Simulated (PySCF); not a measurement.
PySCF (NMR shieldings with GIAOs, density fitting), isolated neutral molecules in closed-shell states, PBE0-D3(BJ)/def2-TZVP geometries kept fixed through all settings. Starting from PBE0/pcSseg-2, one thing was changed at a time: the functional to KT3, the functional to wB97X-D, the functional to B97-2.

Changes against PBE0/pcSseg-2 in 7 molecules:

```json
{"molecule": "Fc1cccnc1", "changed to": "KT3", "mean 13C shielding (ppm)": "+8.8", "mean 1H shielding (ppm)": "+0.41", "mean 15N shielding (ppm)": "+28.4", "HOMO energy (eV)": "+1.29"}
{"molecule": "Fc1cccnc1", "changed to": "wB97X-D", "mean 13C shielding (ppm)": "-1.4", "mean 1H shielding (ppm)": "+0.09", "mean 15N shielding (ppm)": "-2.6", "HOMO energy (eV)": "-1.76"}
{"molecule": "Fc1cccnc1", "changed to": "B97-2", "mean 13C shielding (ppm)": "+2.3", "mean 1H shielding (ppm)": "+0.18", "mean 15N shielding (ppm)": "+7.7", "HOMO energy (eV)": "+0.26"}
{"molecule": "c1cnoc1", "changed to": "KT3", "mean 13C shielding (ppm)": "+9.7", "mean 1H shielding (ppm)": "+0.24", "mean 15N shielding (ppm)": "+26.6", "HOMO energy (eV)": "+1.15"}
{"molecule": "c1cnoc1", "changed to": "wB97X-D", "mean 13C shielding (ppm)": "-1.8", "mean 1H shielding (ppm)": "+0.11", "mean 15N shielding (ppm)": "-2.9", "HOMO energy (eV)": "-1.83"}
{"molecule": "c1cnoc1", "changed to": "B97-2", "mean 13C shielding (ppm)": "+2.1", "mean 1H shielding (ppm)": "+0.15", "mean 15N shielding (ppm)": "+6.9", "HOMO energy (eV)": "+0.27"}
{"molecule": "Nc1ccccc1F", "changed to": "KT3", "mean 13C shielding (ppm)": "+8.0", "mean 1H shielding (ppm)": "+0.32", "mean 15N shielding (ppm)": "-4.5", "HOMO energy (eV)": "+1.01"}
{"molecule": "Nc1ccccc1F", "changed to": "wB97X-D", "mean 13C shielding (ppm)": "-1.7", "mean 1H shielding (ppm)": "+0.11", "mean 15N shielding (ppm)": "+2.4", "HOMO energy (eV)": "-1.73"}
{"molecule": "Nc1ccccc1F", "changed to": "B97-2", "mean 13C shielding (ppm)": "+2.0", "mean 1H shielding (ppm)": "+0.16", "mean 15N shielding (ppm)": "-0.8", "HOMO energy (eV)": "+0.24"}
{"molecule": "Nc1ccc(F)cc1", "changed to": "KT3", "mean 13C shielding (ppm)": "+8.1", "mean 1H shielding (ppm)": "+0.31", "mean 15N shielding (ppm)": "-4.4", "HOMO energy (eV)": "+1.02"}
{"molecule": "Nc1ccc(F)cc1", "changed to": "wB97X-D", "mean 13C shielding (ppm)": "-1.7", "mean 1H shielding (ppm)": "+0.10", "mean 15N shielding (ppm)": "+2.5", "HOMO energy (eV)": "-1.73"}
{"molecule": "Nc1ccc(F)cc1", "changed to": "B97-2", "mean 13C shielding (ppm)": "+2.0", "mean 1H shielding (ppm)": "+0.16", "mean 15N shielding (ppm)": "-0.6", "HOMO energy (eV)": "+0.24"}
{"molecule": "Fc1ccccn1", "changed to": "KT3", "mean 13C shielding (ppm)": "+8.6", "mean 1H shielding (ppm)": "+0.40", "mean 15N shielding (ppm)": "+20.9", "HOMO energy (eV)": "+1.07"}
{"molecule": "Fc1ccccn1", "changed to": "wB97X-D", "mean 13C shielding (ppm)": "-1.5", "mean 1H shielding (ppm)": "+0.09", "mean 15N shielding (ppm)": "-2.0", "HOMO energy (eV)": "-1.76"}
{"molecule": "Fc1ccccn1", "changed to": "B97-2", "mean 13C shielding (ppm)": "+2.2", "mean 1H shielding (ppm)": "+0.18", "mean 15N shielding (ppm)": "+5.8", "HOMO energy (eV)": "+0.26"}
{"molecule": "CC(=O)C#N", "changed to": "KT3", "mean 13C shielding (ppm)": "+6.2", "mean 1H shielding (ppm)": "+0.14", "mean 15N shielding (ppm)": "+24.8", "HOMO energy (eV)": "+1.52"}
{"molecule": "CC(=O)C#N", "changed to": "wB97X-D", "mean 13C shielding (ppm)": "-0.7", "mean 1H shielding (ppm)": "+0.12", "mean 15N shielding (ppm)": "0.0", "HOMO energy (eV)": "-1.94"}
{"molecule": "CC(=O)C#N", "changed to": "B97-2", "mean 13C shielding (ppm)": "+1.5", "mean 1H shielding (ppm)": "+0.12", "mean 15N shielding (ppm)": "+6.1", "HOMO energy (eV)": "+0.30"}
{"molecule": "CCN", "changed to": "KT3", "mean 13C shielding (ppm)": "-4.5", "mean 1H shielding (ppm)": "+0.05", "mean 15N shielding (ppm)": "-7.2", "HOMO energy (eV)": "+1.32"}
{"molecule": "CCN", "changed to": "wB97X-D", "mean 13C shielding (ppm)": "+0.6", "mean 1H shielding (ppm)": "+0.11", "mean 15N shielding (ppm)": "+1.3", "HOMO energy (eV)": "-1.92"}
{"molecule": "CCN", "changed to": "B97-2", "mean 13C shielding (ppm)": "-0.9", "mean 1H shielding (ppm)": "+0.10", "mean 15N shielding (ppm)": "-1.1", "HOMO energy (eV)": "+0.27"}
```

For `c1cocn1` the PBE0/pcSseg-2 run gave mean 13C shielding 37.6 ppm, mean 1H shielding 23.83 ppm, mean 15N shielding -34.3 ppm, HOMO energy -7.40 eV. The changed runs lost their labels:

```
run  mean 13C shielding (ppm)  mean 1H shielding (ppm)  mean 15N shielding (ppm)  HOMO energy (eV)
  A                      46.3                    23.99                     -15.7             -6.29
  B                      36.1                    23.94                     -36.4             -9.24
  C                      39.7                    23.97                     -29.5             -7.14
```

Problem. Which run belongs to which change?

Solution. A: KT3; B: wB97X-D; C: B97-2.

```
run  change of mean 13C shielding (ppm), here / mean of the others  change of mean 1H shielding (ppm), here / mean of the others  change of mean 15N shielding (ppm), here / mean of the others  change of HOMO energy (eV), here / mean of the others  next best match
  A                                                    +8.7 / +6.4                                                 +0.16 / +0.27                                                  +18.6 / +12.1                                          +1.11 / +1.20            B97-2
  B                                                    -1.5 / -1.2                                                 +0.11 / +0.10                                                    -2.1 / -0.2                                          -1.84 / -1.81            B97-2
  C                                                    +2.1 / +1.6                                                 +0.14 / +0.15                                                    +4.8 / +3.4                                          +0.26 / +0.26              KT3
```

Each run is given to the change whose mean effect on the other molecules lies nearest, every quantity measured in units of its scatter between molecules.

Problem. Would one quantity have been enough? Give each run to the change with the nearest mean effect on that quantity alone.

Solution. mean 13C shielding: 3 of 3 runs rightly; mean 15N shielding: 3 of 3 runs rightly; HOMO energy: 3 of 3 runs rightly; mean 1H shielding: 2 of 3 runs rightly.

Only sets that this rule tells apart clearly are shown.

Wall times with 8 to 14 atoms in the input: B97-2/pcSseg-2 NMR shielding (8 runs), 8 to 96 s each; PBE0/pcSseg-2 NMR shielding (8 runs), 9.6 s to 2.3 min each; wB97X-D/pcSseg-2 NMR shielding (8 runs), 11 s to 2.2 min each; KT3/pcSseg-2 NMR shielding (8 runs), 13 s to 2.2 min each. They ran on 1 to 2 threads of various AMD EPYC, Arm Neoverse and Intel Xeon processors. This isn't a like-for-like benchmark. The hosts were shared, so the times are rough.
